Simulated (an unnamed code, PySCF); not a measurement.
Noncovalent pair: CH4 (SMILES C) (first 5 atoms) with C2H4 (SMILES C=C); geometry from B3LYP-D3(BJ)/def2-TZVP, rigid monomers moved along the line of their centres of mass till C1···H10 is 3.46 Å.
(charge 0, multiplicity 1):
| atom | x (Å) | y (Å) | z (Å) |
|---|---|---|---|
| C | -0.0239 | 0.0088 | -0.1042 |
| H | -0.3670 | 1.0058 | -0.3776 |
| H | 0.8961 | 0.0877 | 0.4735 |
| H | -0.7879 | -0.4864 | 0.4934 |
| H | 0.1627 | -0.5701 | -1.0077 |
| C | 0.2440 | -0.6337 | 4.1770 |
| C | -0.1930 | 0.6148 | 4.1067 |
| H | 0.4208 | -1.1229 | 5.1273 |
| H | 0.4430 | -1.2172 | 3.2865 |
| H | -0.3691 | 1.1026 | 3.1560 |
| H | -0.3921 | 1.1994 | 4.9968 |

Monomers are frozen at their geometry in the pair; levels with a basis set take the counterpoise correction.

Correlated levels freeze the cores. CBS(a, b) extrapolates the correlation energy as X⁻³ and adds the Hartree–Fock energy of set b.

The values were computed with the unnamed code (Gaussian orbitals); PySCF for the dispersion terms. Values without a source in brackets are computed.

PBE/def2-TZVPPD gives -14.1 meV for the interaction energy.

**Question.** Where do these levels fall relative to PBE: PBE-D3(BJ)/def2-TZVPPD, r2SCAN/def2-TZVPPD, B3LYP/def2-TZVPPD, wB97M-V/def2-TZVPPD, MP2/CBS(aug-cc-pVDZ, aug-cc-pVTZ), MP2/CBS(aug-cc-pVDZ, aug-cc-pVTZ) + ΔCCSD(T)/aug-cc-pVDZ.

**Answer.** PBE-D3(BJ)/def2-TZVPPD -23.3; r2SCAN/def2-TZVPPD -0.4; B3LYP/def2-TZVPPD 19.2; wB97M-V/def2-TZVPPD -10.7; MP2/CBS(aug-cc-pVDZ, aug-cc-pVTZ) -13.3; MP2/CBS(aug-cc-pVDZ, aug-cc-pVTZ) + ΔCCSD(T)/aug-cc-pVDZ -13.5 meV. 1 of 6 lie above PBE; the widest gap is to PBE-D3(BJ)/def2-TZVPPD.

The unnamed code is a first-principles code.
